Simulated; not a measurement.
A run for the program: R-wB97X-V/def2-TZVPPD on H2O (SMILES O) with ghost functions. Files ending in .json are basis or fitting sets from the Basis Set Exchange.

Input:
```yaml
crystal:
  periodic: [false, false, false]
  atoms:
    - {symbol: O, position_ang: [-0.13957094, 0.04763929, -0.29292109]}
    - {symbol: H, position_ang: [-0.19305451, 0.01711521, 0.66818321]}
    - {symbol: H, position_ang: [0.40526958, -0.70618005, -0.54001064]}
basis:
  gaussian:
    orbitals: def2-TZVPPD.json
    ghost_atoms:
      - {symbol: N, position_ang: [0.12831670, -0.11722110, 4.07836287]}
      - {symbol: N, position_ang: [0.03404958, -0.15407452, 2.99272068]}
hamiltonian:
  xc: {name: wB97X-V}
scf: {lower_state_search: off}
```

It printed:

```
WARN dft: RAYON_NUM_THREADS=1 ignored (pool sized by the plan → 1); use --threads N
Functional definition: wB97X-V
these checks for a lower state are left out or cut short: stability, starts, cluster_reference, orbital_swaps, neighbouring_geometries, increment
integrals: 0.05 GiB planned
656 factors; their error is unknown
integrals: 0.08 GiB planned
176 factors; integrals over basis functions are off by at most 7.9e-5 eV
mean field: 0.48 GiB planned
mean field evaluation 1: about -2076.8932 eV, gradient 4.4e1 eV
mean field evaluation 2: about -2076.3871 eV, gradient 4.9e1 eV
mean field evaluation 4: about -2079.9572 eV, gradient 2.8e-1 eV
mean field evaluation 8: about -2079.9598 eV, gradient 2.2e-2 eV
mean field evaluation 16: about -2079.9598 eV, gradient 2.0e-6 eV
mean field -2079.95984687 eV, -76.4371145251 hartree, gradient 2.0e-6 eV, S^2 0.000000; 0 other end points of the search recorded, 0 dependent functions left out
reference -2079.95984497 eV, -76.4371144554 hartree; 5, 5 occupied and 143, 143 virtual orbitals, 656 factors
Total energy: -2079.95984497 eV, -76.4371144554 hartree
Checks for a lower state left out: stability, starts, cluster_reference, orbital_swaps, neighbouring_geometries, increment
```

The run converged.

Cost: roughly 2.9 core-seconds.
